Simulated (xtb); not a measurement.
**OH (SMILES [OH]): GFN2-xTB**

What is the vertical electron affinity of OH at GFN2-xTB? 

The calculation is run with xtb 6.7.1.

10 further runs of the same task are left out: 10 set aside as unsound or not needed.

## (1) The system as given

The species is OH (2 atoms), meant as a doublet with charge 0. As SMILES, `[OH]`. The coordinates come from a GFN2-xTB relaxation.

Bond lengths: O1–H2 0.963 Å.

## (2) Energy and forces at GFN2-xTB

input.xyz

```xyz
2
HO
O      0.411770    -0.131830     0.212430
H     -0.411770     0.131830    -0.212430
```

Started as:

```bash
$ xtb --gfn2 --grad --uhf 1 -- input.xyz > out.txt 2> xtb.err
```

The program printed:

```text
* xtb version 6.7.1
[...]
          :  # basis functions                   5          :
[...]
          :  # electrons                         7          :
[...]
          :  Hamiltonian                  GFN2-xTB          :
[...]
          :  net charge                          0          :
          :  unpaired electrons                  1          :
[...]
   *** convergence criteria satisfied after 7 iterations ***
[...]
         ::                     SUMMARY                     ::
         :::::::::::::::::::::::::::::::::::::::::::::::::::::
         :: total energy              -4.428374975588 Eh    ::
         :: gradient norm              0.000156405201 Eh/a0 ::
         :: HOMO-LUMO gap             16.863507978228 eV    ::
         ::.................................................::
         :: SCC energy                -4.444572754526 Eh    ::
         :: -> isotropic ES            0.014462541981 Eh    ::
         :: -> anisotropic ES         -0.001741965914 Eh    ::
         :: -> anisotropic XC         -0.000564095893 Eh    ::
         :: -> dispersion             -0.000052833963 Eh    ::
         :: repulsion energy           0.016197778938 Eh    ::
         :: add. restraining           0.000000000000 Eh    ::
         :: total charge              -0.000000000000 e     ::
         :::::::::::::::::::::::::::::::::::::::::::::::::::::
[...]
         4        1.5000           -0.4992758             -13.5860 (HOMO)
         5                          0.1204467               3.2775 (LUMO)
[...]
     #   Z          covCN         q      C6AA      α(0)
     1   8 O        0.805    -0.331    20.367     6.049
     2   1 H        0.805     0.331     0.635     1.252
[...]
     #   Z sym  total        # sym  WBO       # sym  WBO       # sym  WBO
 ---------------------------------------------------------------------------
     1   8 O    0.891 --     2 H    0.891
     2   1 H    0.891 --     1 O    0.891
 ---------------------------------------------------------------------------
[...]
molecular dipole:
                 x           y           z       tot (Debye)
 q only:       -0.515       0.165      -0.266
   full:       -0.696       0.223      -0.359       2.069
molecular quadrupole (traceless):
[...]
          | TOTAL ENERGY               -4.428374975588 Eh   |
          | GRADIENT NORM               0.000156405201 Eh/α |
          | HOMO-LUMO GAP              16.863507978228 eV   |
           -------------------------------------------------
[...]
```

Standard error:

```text
normal termination of xtb
```

Run time: 0.034 s. Hardware: 1 thread of Intel Xeon Platinum 8375C at 2.90GHz (Ice Lake), shared host.

## (3) The singlet anion

mol.xyz

```xyz
2
start
O      0.411770    -0.131830     0.212430
H     -0.411770     0.131830    -0.212430
```

Started as:

```bash
$ xtb mol.xyz -c -1 -u 0 --grad > xtb.out 2> xtb.err
```

The program printed:

```text
* xtb version 6.7.1
[...]
          :  # basis functions                   5          :
[...]
          :  # electrons                         8          :
[...]
          :  Hamiltonian                  GFN2-xTB          :
[...]
          :  net charge                         -1          :
          :  unpaired electrons                  0          :
[...]
   *** convergence criteria satisfied after 8 iterations ***
[...]
         ::                     SUMMARY                     ::
         :::::::::::::::::::::::::::::::::::::::::::::::::::::
         :: total energy              -4.681489082678 Eh    ::
         :: gradient norm              0.018042916505 Eh/a0 ::
         :: HOMO-LUMO gap             13.898825470482 eV    ::
         ::.................................................::
         :: SCC energy                -4.697686861616 Eh    ::
         :: -> isotropic ES            0.284383331401 Eh    ::
         :: -> anisotropic ES         -0.006131704778 Eh    ::
         :: -> anisotropic XC         -0.002075382878 Eh    ::
         :: -> dispersion             -0.000148947179 Eh    ::
         :: repulsion energy           0.016197778938 Eh    ::
         :: add. restraining           0.000000000000 Eh    ::
         :: total charge              -1.000000000000 e     ::
         :::::::::::::::::::::::::::::::::::::::::::::::::::::
[...]
         4        2.0000           -0.0096727              -0.2632 (HOMO)
         5                          0.5010997              13.6356 (LUMO)
[...]
     #   Z          covCN         q      C6AA      α(0)
     1   8 O        0.805    -1.033    39.653     8.441
     2   1 H        0.805     0.033     2.593     2.530
[...]
     #   Z sym  total        # sym  WBO       # sym  WBO       # sym  WBO
 ---------------------------------------------------------------------------
     1   8 O    0.999 --     2 H    0.999
     2   1 H    0.999 --     1 O    0.999
 ---------------------------------------------------------------------------
[...]
molecular dipole:
                 x           y           z       tot (Debye)
 q only:       -0.829       0.265      -0.428
   full:       -1.040       0.333      -0.537       3.093
molecular quadrupole (traceless):
[...]
          | TOTAL ENERGY               -4.681489082678 Eh   |
          | GRADIENT NORM               0.018042916505 Eh/α |
          | HOMO-LUMO GAP              13.898825470482 eV   |
           -------------------------------------------------
[...]
```

Standard error:

```text
normal termination of xtb
```

It took 0.034 s on 1 thread of Intel Xeon Platinum 8375C at 2.90GHz (Ice Lake), shared host.

## (4) Results

Level: GFN2-xTB.

| quantity | value |
| --- | --- |
| doublet OH: total energy | -4.42837 Eh |
| doublet OH: dipole moment | 2.07 D |
| doublet OH: HOMO energy (partly filled) | -13.59 eV |
| doublet OH: LUMO energy | 3.28 eV |
| doublet OH: dispersion energy | -0.14 kJ/mol |
| doublet OH: largest force on an atom | 0.006 eV/Å |
| doublet OH: mean polarisability (D4 model) | 7.3 bohr³ |
| singlet anion: total energy | -4.68149 Eh |
| singlet anion: HOMO energy | -0.26 eV |
| singlet anion: LUMO energy | 13.64 eV |
| singlet anion: HOMO–LUMO gap | 13.90 eV |
| singlet anion: dispersion energy | -0.39 kJ/mol |
| singlet anion: largest force on an atom | 0.656 eV/Å |
| singlet anion: mean polarisability (D4 model) | 11.0 bohr³ |
| vertical electron affinity (to the singlet anion) | 6.888 eV |

What this shows: At fixed nuclei the extra electron is bound by 6.89 eV (159 kcal/mol). A minimal valence basis can't be trusted even for the sign of an electron affinity. xTB total energies overstate such differences by several eV unless an empirical shift is taken off; none is applied here.
